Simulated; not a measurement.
System: rock-salt CaTe. Method: revPBE (plane waves, PAW).

Numerical settings: plane-wave cutoff 520 eV, 10×10×10 k mesh, Fermi–Dirac smearing 0.01 eV, scalar-relativistic PAW data made under PBE.

Properties against volume:

```csv
V (Å³/atom),P (GPa),direct gap at Γ (eV),smallest gap on the k mesh (eV)
31.709,2.40,3.018,1.549
32.383,1.52,3.037,1.608
33.058,0.72,3.053,1.663
33.733,0.00,3.005,1.714
34.407,-0.66,2.911,1.761
35.082,-1.25,2.822,1.804
35.756,-1.78,2.736,1.844
```

The fundamental gap (1.71 eV at the equilibrium volume, with added k points) lies elsewhere than Γ–Γ.

Spin–orbit coupling is not included; with these elements it can move the gap by several tenths of an eV or more.
